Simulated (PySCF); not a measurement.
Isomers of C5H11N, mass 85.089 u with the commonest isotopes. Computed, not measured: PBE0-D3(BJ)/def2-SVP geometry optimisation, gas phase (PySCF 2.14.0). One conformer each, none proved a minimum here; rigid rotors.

**Question.** Order these by rotational constant B, smallest first.
A. `[CH2:1]=[C:2]([CH3:3])[CH2:4][NH:5][CH3:6]` with C1–C2–C4–N5 -121°, C2–C4–N5–C6 -176°
B. `[NH2:1][CH:2]1[CH2:3][CH2:4][CH2:5][CH2:6]1` with H–N1–C2–C3 63° and 180°, N1–C2–C3–C4 -168°, C2–C3–C4–C5 25°, C3–C4–C5–C6 0°, C4–C5–C6–C2 -25°
C. 1,2,2-trimethylaziridine, `CN1CC1(C)C`
D. `[CH3:1][N:2]1[CH2:3][CH2:4][CH2:5][CH2:6]1` with C1–N2–C3–C4 -169°, N2–C3–C4–C5 21°, C3–C4–C5–C6 5°, C4–C5–C6–N2 -29°

**Answer.** A (1960 MHz), B (2991 MHz), C (3063 MHz), D (3172 MHz).

**Question.** Order these by out-of-plane moment Σ m c² = (Ia + Ib − Ic)/2, smallest first.
A. `[NH2:1][CH:2]1[CH2:3][CH2:4][CH2:5][CH2:6]1` with H–N1–C2–C3 63° and 180°, N1–C2–C3–C4 -168°, C2–C3–C4–C5 25°, C3–C4–C5–C6 0°, C4–C5–C6–C2 -25°
B. `[CH2:1]=[C:2]([CH3:3])[CH2:4][NH:5][CH3:6]` with C1–C2–C4–N5 -121°, C2–C4–N5–C6 -176°
C. `CN1CC1(C)C` (1,2,2-trimethylaziridine)
D. `[CH3:1][N:2]1[CH2:3][CH2:4][CH2:5][CH2:6]1` with C1–N2–C3–C4 -169°, N2–C3–C4–C5 21°, C3–C4–C5–C6 5°, C4–C5–C6–N2 -29° (N-methylpyrrolidine)

**Answer.** D (10.41 u·Å²), A (11.92 u·Å²), B (13.62 u·Å²), C (35.82 u·Å²).

**Question.** Order these by rotational constant A, largest first.
A. `[CH2:1]=[C:2]([CH3:3])[CH2:4][NH:5][CH3:6]` with C1–C2–C4–N5 -121°, C2–C4–N5–C6 -176°
B. `[NH2:1][CH:2]1[CH2:3][CH2:4][CH2:5][CH2:6]1` with H–N1–C2–C3 63° and 180°, N1–C2–C3–C4 -168°, C2–C3–C4–C5 25°, C3–C4–C5–C6 0°, C4–C5–C6–C2 -25°
C. 1,2,2-trimethylaziridine, `CN1CC1(C)C`
D. `[CH3:1][N:2]1[CH2:3][CH2:4][CH2:5][CH2:6]1` with C1–N2–C3–C4 -169°, N2–C3–C4–C5 21°, C3–C4–C5–C6 5°, C4–C5–C6–N2 -29°
E. `[CH2:1]=[CH:2][C@@H:3]([CH3:4])[NH:5][CH3:6]` with C1–C2–C3–C4 112°, C2–C3–N5–C6 70°

**Answer.** A (7149 MHz), D (6683 MHz), B (6383 MHz), C (5080 MHz), E (4084 MHz).

```json
{"SMILES": "C=C(C)CNC", "point group": "C1", "Ia (u·Å²)": "70.69", "Ib (u·Å²)": "257.79", "Ic (u·Å²)": "301.23", "κ": "-0.90", "μa (D)": "0.56", "μb (D)": "0.41", "μc (D)": "0.18"}
{"SMILES": "CN1CC1(C)C", "point group": "C1", "Ia (u·Å²)": "99.48", "Ib (u·Å²)": "165.01", "Ic (u·Å²)": "192.83", "κ": "-0.64", "μa (D)": "0.08", "μb (D)": "1.06", "μc (D)": "0.61"}
{"SMILES": "NC1CCCC1", "point group": "–", "Ia (u·Å²)": "79.17", "Ib (u·Å²)": "168.95", "Ic (u·Å²)": "224.29", "κ": "-0.64", "μa (D)": "0.30", "μb (D)": "1.08", "μc (D)": "0.44"}
{"SMILES": "C=C[C@@H](C)NC", "point group": "C1", "Ia (u·Å²)": "123.76", "Ib (u·Å²)": "168.31", "Ic (u·Å²)": "264.63", "κ": "0.01", "μa (D)": "0.42", "μb (D)": "0.34", "μc (D)": "0.76"}
{"SMILES": "CN1CCCC1", "point group": "near Cs", "Ia (u·Å²)": "75.62", "Ib (u·Å²)": "159.34", "Ic (u·Å²)": "214.14", "κ": "-0.62", "μa (D)": "0.07", "μb (D)": "0.00", "μc (D)": "0.38"}
```

Time and hardware: 5 timed runs behind this (PBE0-D3(BJ)/def2-SVP geometry optimisation; inputs of 17 atoms) took 30 to 70 s of wall time each (median 36 s), on one thread of Arm Neoverse V1 (where recorded). Some hosts were shared with other jobs, which can slow a run.
